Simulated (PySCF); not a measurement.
Lewis adducts of B(CH3)3. Gas-phase values, no solvent. One relaxed conformer stands for each flexible species; it need not be the lowest. Strings in code marks are SMILES.

The numbers are results of PBE-D3(BJ)/def2-TZVP // B3LYP-D3(BJ)/def2-SVP in PySCF, not measurements. Excitations are Tamm–Dancoff values on a coarser integration grid. The basis has no diffuse functions, so Rydberg states are missing or too high.

```json
[
 {"species": "adduct with O(CH3)2 ([B(CH3)3(O(CH3)2)])", "S1–T1 gap (TDA) (eV)": "0.08", "T1 excitation (TDA) (eV)": "(withheld)", "S1 oscillator strength": "0.007"},
 {"species": "free base O(CH3)2", "S1–T1 gap (TDA) (eV)": "0.23", "T1 excitation (TDA) (eV)": "6.23", "S1 oscillator strength": "(withheld)"},
 {"species": "free base NCH", "S1–T1 gap (TDA) (eV)": "–", "T1 excitation (TDA) (eV)": "–", "S1 oscillator strength": "0.000"},
 {"species": "adduct with CH3OH ([B(CH3)3(CH3OH)])", "S1–T1 gap (TDA) (eV)": "0.08", "T1 excitation (TDA) (eV)": "5.67", "S1 oscillator strength": "0.009"}
]
```

**Question.** Fill in the missing entries.

**Answer.** 
- adduct with O(CH3)2 ([B(CH3)3(O(CH3)2)]), T1 excitation (TDA) (eV): 6.27
- free base O(CH3)2, S1 oscillator strength: 0.055
